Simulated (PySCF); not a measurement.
# SClO2F (sulfuryl chloride fluoride) at PBE/def2-SVP

Aim: the vertical singlet–triplet gap of SClO2F (sulfuryl chloride fluoride) at PBE/def2-SVP, from 2 runs. 

Program for the calculation: PySCF 2.14.0.

2 further runs of the same task are left out: 2 set aside as unsound or not needed.

**1. The molecule**

SClO2F: 5 atoms, total charge 0, spin state singlet. As SMILES, `O=S(=O)(F)Cl`. The shape is that of a GFN2-xTB optimisation.

Bond lengths: O1–S2 1.409 Å, S2–O3 1.410 Å, S2–F4 1.624 Å, S2–Cl5 2.019 Å. Angles: O1–S2–O3 122.9°, O1–S2–F4 106.9°, O1–S2–Cl5 109.9°, O3–S2–F4 106.9°, O3–S2–Cl5 109.8°, F4–S2–Cl5 97.1°.

**2. A single-point energy at PBE/def2-SVP**

The input, start.xyz:

```xyz
5
ClFO2S
O     -0.106320    -0.174430     1.511240
S      0.117000    -0.138330     0.120060
O      1.169750    -0.836360    -0.505500
F     -1.260200    -0.622100    -0.592560
Cl     0.079760     1.771230    -0.533250
```

The input, job.py:

```python
from pyscf import gto, dft

molecule = gto.M(
    atom='start.xyz',
    verbose=4,
    basis='def2-svp',
    max_memory=1860,
)

calc0 = dft.RKS(molecule)
calc0.xc = 'pbe'
calc0.conv_tol = 1e-10
calc0.grids.level = 5
calc0.kernel()
if not calc0.converged:
    calc0 = calc0.newton().run(calc0.mo_coeff, calc0.mo_occ)

e_tot = calc0.e_tot
print('Final energy', e_tot)
```

Command:

```sh
OMP_NUM_THREADS=1 python job.py
```

The program printed:

```text
PySCF version 2.14.0

[... 82 lines left out ...]
converged SCF energy = -1107.54831557831
Final energy -1107.5483155783052
```

Wall time 17 s (1 thread of Arm Neoverse V1, shared host); peak memory 0.4 GiB.

**3. The triplet, same level**

The input, job.py:

```python
from pyscf import gto, dft

mol = gto.Mole()
mol.atom = '''
O     -0.200916    -0.329625     2.855830
S      0.221098    -0.261406     0.226881
O      2.210507    -1.580491    -0.955257
F     -2.381433    -1.175599    -1.119776
Cl     0.150725     3.347140    -1.007696
'''
mol.charge = 0
mol.verbose = 3
mol.max_memory = 1860
mol.spin = 2
mol.basis = 'def2-svp'
mol.unit = 'bohr'
mol.build()

myscf = dft.UKS(mol, xc='pbe')
myscf.conv_tol = 1e-10
myscf.grids.level = 5
myscf.kernel()
if not myscf.converged:
    myscf = myscf.newton().run(myscf.mo_coeff, myscf.mo_occ)

etot = myscf.e_tot
print('E = %.10f Eh' % etot)
```

Command:

```sh
OMP_NUM_THREADS=1 python job.py
```

The program printed:

```text
WARN: HOMO -0.105432173136543 >= LUMO -0.34229096188537

WARN: HOMO -0.0891146984254041 >= LUMO -0.107162509491439

WARN: HOMO -0.085965061951101 >= LUMO -0.281797106736506

WARN: HOMO -0.111064591217258 >= LUMO -0.280508323048202

WARN: HOMO -0.118080110489528 >= LUMO -0.295846811774819

WARN: HOMO -0.11499747583594 >= LUMO -0.300049264399593

WARN: HOMO -0.108582352493221 >= LUMO -0.295707773800093

WARN: HOMO -0.109325175190602 >= LUMO -0.296317833196692

WARN: HOMO -0.110840549500951 >= LUMO -0.297858961044338

WARN: HOMO -0.110621368028591 >= LUMO -0.297528563034039

WARN: HOMO -0.110573375465922 >= LUMO -0.297451820136104

WARN: HOMO -0.110588489496103 >= LUMO -0.297459217254889

WARN: HOMO -0.110597489312614 >= LUMO -0.297467579444965

WARN: HOMO -0.110592580414242 >= LUMO -0.297462210836166

WARN: HOMO -0.110595872633477 >= LUMO -0.297464088529979

WARN: HOMO -0.110595886677174 >= LUMO -0.297464737235639

WARN: HOMO -0.110595386755572 >= LUMO -0.297463721904054

converged SCF energy = -1107.36121350414  <S^2> = 2.0025243  2S+1 = 3.0016824
E = -1107.3612135041 Eh
```

It took 36 s on 1 thread of Arm Neoverse V1, shared host; peak memory 0.42 GiB.

**4. What came out**

Level: PBE/def2-SVP.

| quantity | value |
| --- | --- |
| singlet: total energy | -1107.54832 Eh |
| singlet: dipole moment | 1.24 D |
| singlet: HOMO energy | -8.28 eV |
| singlet: LUMO energy | -3.19 eV |
| singlet: HOMO–LUMO gap | 5.08 eV |
| triplet: total energy | -1107.36121 Eh |
| triplet: dipole moment | 1.07 D |
| triplet: HOMO energy (highest over α and β) | -3.01 eV |
| triplet: ⟨S²⟩ | 2.003 |
| vertical energy of the triplet above the singlet | 5.091 eV |

In words: At this shape the triplet lies 5.09 eV (491 kJ/mol) above the singlet. Mulliken charges (singlet) run from -0.30 on O3 to +0.90 on S2; they depend strongly on the basis. Mulliken charges (triplet) run from -0.29 on F4 to +0.78 on S2.
